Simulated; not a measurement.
Geometry optimisation, RKS PBE-D4/def2-SVP.

Input file:

```yaml
crystal:
  periodic: [false, false, false]
  atoms:
    - { symbol: O, position_ang: [1.2575, -2.7879, -0.1322] }
    - { symbol: P, position_ang: [0.1871, -1.9512, 0.8198] }
    - { symbol: "N", position_ang: [0.3293, -0.4609, -0.0585] }
    - { symbol: C, position_ang: [-0.4612, 0.4496, 0.1887] }
    - { symbol: C, position_ang: [-0.4815, 1.7648, -0.513] }
    - { symbol: Cl, position_ang: [-1.984, 1.9867, -1.4179] }
    - { symbol: H, position_ang: [1.5245, -2.0977, -0.8249] }
    - { symbol: H, position_ang: [1.30559, -0.60885, -0.38495] }
    - { symbol: H, position_ang: [-1.361, 0.3057, 0.9517] }
    - { symbol: H, position_ang: [-0.4261, 2.5653, 0.2786] }
    - { symbol: H, position_ang: [0.358, 1.8359, -1.1559] }
basis:
  gaussian: { orbitals: def2-SVP }
hamiltonian:
  xc: pbe
  dispersion: d4
relax:
  f_tol: 0.02
  max_steps: 50
```

Run as:

```bash
$ dft run input.yaml --threads 2 --pin off --max-ram 3072MiB --backend cpu --events-out ev --progress --plain --runs-dir out
```

Problem. Where does it end, and by what steps?

Solution. It converged. After 12 steps the energy has fallen by 2.064 eV; H7 moved furthest, 1.07 Å.

```json
{"step": "0", "energy less start (eV)": "0.0000", "largest force component (eV/Å)": "7.141", "accepted": "yes"}
{"step": "1", "energy less start (eV)": "-1.1069", "largest force component (eV/Å)": "3.390", "accepted": "yes"}
{"step": "2", "energy less start (eV)": "-1.5393", "largest force component (eV/Å)": "2.245", "accepted": "yes"}
{"step": "3", "energy less start (eV)": "-1.7751", "largest force component (eV/Å)": "1.122", "accepted": "yes"}
{"step": "4", "energy less start (eV)": "-1.8366", "largest force component (eV/Å)": "2.657", "accepted": "yes"}
{"step": "5", "energy less start (eV)": "-2.0216", "largest force component (eV/Å)": "0.358", "accepted": "yes"}
{"step": "6", "energy less start (eV)": "-2.0389", "largest force component (eV/Å)": "0.180", "accepted": "yes"}
{"step": "7", "energy less start (eV)": "-2.0536", "largest force component (eV/Å)": "0.185", "accepted": "yes"}
{"step": "8", "energy less start (eV)": "-2.0588", "largest force component (eV/Å)": "0.100", "accepted": "yes"}
{"step": "9", "energy less start (eV)": "-2.0618", "largest force component (eV/Å)": "0.111", "accepted": "yes"}
{"step": "10", "energy less start (eV)": "-2.0635", "largest force component (eV/Å)": "0.061", "accepted": "yes"}
{"step": "11", "energy less start (eV)": "-2.0641", "largest force component (eV/Å)": "0.045", "accepted": "yes"}
{"step": "12", "energy less start (eV)": "-2.0644", "largest force component (eV/Å)": "0.019", "accepted": "yes"}
```

```xyz
11
Properties=species:S:1:pos:R:3
O 1.651 -2.494 -0.303
P 0.354 -2.072 0.710
N 0.201 -0.462 0.106
C -0.524 0.615 0.441
C -0.469 1.838 -0.350
Cl -1.615 1.799 -1.870
H 1.343 -3.141 -0.967
H 0.861 -0.324 -0.680
H -1.273 0.489 1.238
H -0.811 2.723 0.214
H 0.529 2.031 -0.789
```

The run took 30 s on 2 threads of Intel(R) Xeon(R) Platinum 8488C (Sapphire Rapids) (shared host), peak memory 0.2 GiB.
